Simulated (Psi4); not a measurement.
# BNH2O (SMILES BN=O) at TPSS/def2-SVP (sweep point 5)

What is the vertical electron affinity of BNH2O at TPSS/def2-SVP (sweep point 5)? 

Program for the calculation: Psi4 1.11.

4 further runs of the same task are left out: 4 set aside as unsound or not needed.

## Step 1: The system as given

The species is BNH2O (5 atoms), meant as a singlet with charge 0. As SMILES, `BN=O`. Geometry: relaxed at GFN2-xTB.

Bond lengths: B1–N2 1.295 Å, N2–O3 1.192 Å, B1–H4 1.165 Å, B1–H5 1.166 Å. Angles: B1–N2–O3 179.9°, N2–B1–H4 118.8°, N2–B1–H5 118.8°, H4–B1–H5 122.4°.

## Step 2: A single-point energy at TPSS/def2-SVP (sweep point 5)

Contents of run.py:

```python
import psi4

psi4.set_memory(1600000000)
psi4.set_num_threads(1)
psi4.core.set_output_file('bh2no.out', False)

mol = psi4.geometry("""
0 1
B     -0.303260     0.384710    -0.206480
N      0.435210    -0.552070     0.296940
O      1.113730    -1.415380     0.760240
H     -1.158940     0.091910    -0.941520
H     -0.086740     1.490830     0.090820
symmetry c1
""")

psi4.set_options({
    'reference': 'rks',
    'puream': True,
    'scf_type': 'pk',
    'dft_radial_points': 99,
    'dft_spherical_points': 590,
    'd_convergence': 1e-06,
    'e_convergence': 1e-06,
})

energy_value = psi4.energy("tpss/def2-SVP", molecule=mol)
print(f'total energy {energy_value:.8f} hartree = {energy_value * 27.211386:.5f} eV')
```

On the command line:

```
$ python run.py
```

bh2no.out:

```text
[...]
  Running in c1 symmetry.
[...]
  Nuclear repulsion =   58.612788367927152
[...]
  Multiplicity = 1
[...]
  Nalpha       = 11
  Nbeta        = 11
[...]
    Number of basis functions: 52
[...]
   @RKS iter   1:  -155.68417663053742   -1.90023e-01   1.04227e-02 ADIIS/DIIS
[...]
   @RKS iter   9:  -155.86078470490298   -6.49518e-09   2.21044e-07 DIIS
[...]
    Orbital Energies [Eh]
    ---------------------
    Doubly Occupied:
       1A    -18.999219     2A    -14.252447     3A     -6.598542
       4A     -1.117656     5A     -0.731624     6A     -0.511615
       7A     -0.468118     8A     -0.445771     9A     -0.408834
      10A     -0.338354    11A     -0.213067
[...]
  @RKS Final Energy:  -155.86078470490298
   => Energetics <=
    Nuclear Repulsion Energy =             58.6127883679271520
    One-Electron Energy =                -326.8948625152359568
    Two-Electron Energy =                 132.6721201273496717
    DFT Exchange-Correlation Energy =     -20.2508306849438782
    Empirical Dispersion Energy =           0.0000000000000000
    VV10 Nonlocal Energy =                  0.0000000000000000
    Total Energy =                       -155.8607847049029829
[...]
 Multipole Moments:
 ------------------------------------------------------------------------------------
     Multipole            Electronic (a.u.)      Nuclear  (a.u.)        Total (a.u.)
 ------------------------------------------------------------------------------------
 L = 1.  Multiply by 2.5417464519 to convert [e a0] to [Debye]
 Dipole X            :          1.1930666           -1.2889368           -0.0958702
 Dipole Y            :         -1.5163201            1.6382498            0.1219297
 Dipole Z            :          0.8153574           -0.8807805           -0.0654231
 Magnitude           :                                                    0.1683393
[...]
```

On the terminal:

```text
total energy -155.86078470 hartree = -4241.18797 eV
```

Wall time 19 s (1 thread of Intel Xeon Platinum 8259CL at 2.50GHz (Skylake/Cascade Lake), shared host); peak memory 1.2 GiB.

## Step 3: The doublet anion, same level

Contents of job.py:

```python
import psi4

psi4.set_memory(1600000000)
psi4.set_num_threads(1)
psi4.core.set_output_file('output.dat', False)

m = psi4.geometry("""
-1 2
B     -0.303260     0.384710    -0.206480
N      0.435210    -0.552070     0.296940
O      1.113730    -1.415380     0.760240
H     -1.158940     0.091910    -0.941520
H     -0.086740     1.490830     0.090820
units angstrom
symmetry c1
""")

options = {'reference': 'uks', 'puream': True, 'scf_type': 'pk', 'dft_radial_points': 99, 'dft_spherical_points': 590, 'd_convergence': 1e-06, 'e_convergence': 1e-06, 'maxiter': 150}
psi4.set_options(options)

E, wfn = psi4.energy('tpss/def2-SVP', return_wfn=True)
print(f'tpss/def2-SVP energy: {E:.10f} Eh')
for k, v in sorted(psi4.core.scalar_variables().items()):
    print(f'{k:45s} {v:18.10f}')
```

On the command line:

```
$ python job.py
```

output.dat:

```text
[...]
  Running in c1 symmetry.
[...]
  Nuclear repulsion =   58.612788367927152
[...]
  Multiplicity = 2
[...]
  Nalpha       = 12
  Nbeta        = 11
[...]
    Number of basis functions: 52
[...]
   @UKS iter   1:  -155.60594358420798   -1.11790e-01   1.27210e-02 DIIS/ADIIS
[...]
   @UKS iter  10:  -155.87812628346884   -4.82420e-08   9.57866e-07 DIIS
[...]
   @S^2 Observed:                7.552727619E-01
[...]
    Orbital Energies [Eh]
    ---------------------
    Alpha Occupied:
       1A    -18.668501     2A    -13.909663     3A     -6.315174
       4A     -0.804700     5A     -0.429445     6A     -0.216699
       7A     -0.181242     8A     -0.149045     9A     -0.139420
      10A     -0.067914    11A      0.073500    12A      0.119719
    Alpha Virtual:
      13A      0.253270    14A      0.326909    15A      0.351077
      16A      0.406842    17A      0.427931    18A      0.458084
      19A      0.500824    20A      0.543902    21A      0.880688
      22A      0.896189    23A      0.903743    24A      0.994688
      25A      1.007676    26A      1.056144    27A      1.120941
[...]
  @UKS Final Energy:  -155.87812628346884
   => Energetics <=
    Nuclear Repulsion Energy =             58.6127883679271520
    One-Electron Energy =                -333.5254102036751647
    Two-Electron Energy =                 139.6514369452379754
    DFT Exchange-Correlation Energy =     -20.6169413929587790
    Empirical Dispersion Energy =           0.0000000000000000
    VV10 Nonlocal Energy =                  0.0000000000000000
    Total Energy =                       -155.8781262834688448
[...]
 Multipole Moments:
 ------------------------------------------------------------------------------------
     Multipole            Electronic (a.u.)      Nuclear  (a.u.)        Total (a.u.)
 ------------------------------------------------------------------------------------
 L = 1.  Multiply by 2.5417464519 to convert [e a0] to [Debye]
 Dipole X            :          1.8500281           -1.2889368            0.5610912
 Dipole Y            :         -2.3510096            1.6382498           -0.7127598
 Dipole Z            :          1.2633828           -0.8807805            0.3826023
 Magnitude           :                                                    0.9844970
[...]
```

Standard output:

```text
tpss/def2-SVP energy: -155.8781262835 Eh
CURRENT ENERGY                                   -155.8781262835
CURRENT REFERENCE ENERGY                         -155.8781262835
DD SOLVATION ENERGY                                 0.0000000000
DFT FUNCTIONAL TOTAL ENERGY                      -155.8781262835
DFT TOTAL ENERGY                                 -155.8781262835
DFT VV10 ENERGY                                     0.0000000000
DFT XC ENERGY                                     -20.6169413930
GRID ELECTRONS ALPHA                               11.9999999625
GRID ELECTRONS BETA                                10.9999999672
GRID ELECTRONS TOTAL                               22.9999999297
NUCLEAR REPULSION ENERGY                           58.6127883679
ONE-ELECTRON ENERGY                              -333.5254102037
PCM POLARIZATION ENERGY                             0.0000000000
PE ENERGY                                           0.0000000000
SCF ITERATION ENERGY                             -155.8781262835
SCF ITERATIONS                                     10.0000000000
SCF TOTAL ENERGY                                 -155.8781262835
TWO-ELECTRON ENERGY                               139.6514369452
XC GRID RADIAL POINTS                              99.0000000000
XC GRID SPHERICAL POINTS                          590.0000000000
XC GRID TOTAL POINTS                           279907.0000000000
```

Run time: 31 s. Hardware: 1 thread of Intel Xeon Platinum 8259CL at 2.50GHz (Skylake/Cascade Lake), shared host; peak memory 1.2 GiB.

## Step 4: What came out

Level: TPSS/def2-SVP (sweep point 5).

| quantity | value |
| --- | --- |
| singlet BNH2O: total energy | -155.86078 Eh |
| singlet BNH2O: dipole moment | 0.43 D |
| singlet BNH2O: HOMO energy | -5.80 eV |
| singlet BNH2O: LUMO energy | -4.21 eV |
| singlet BNH2O: HOMO–LUMO gap | 1.59 eV |
| doublet anion: total energy | -155.87813 Eh |
| doublet anion: HOMO energy (highest over α and β) | 3.26 eV |
| doublet anion: LUMO energy (lowest over α and β) | 5.06 eV |
| doublet anion: ⟨S²⟩ | 0.755 |
| vertical electron affinity (to the doublet anion) | 0.472 eV |

**Reading.** At fixed nuclei the extra electron is bound by 0.47 eV (45.5 kJ/mol). The basis has no diffuse functions, so the error can be as large as this value. The HOMO (doublet anion) lies at positive energy, 3.26 eV, as semi-local functionals often give for anions; only total energies tell whether the electron is bound.
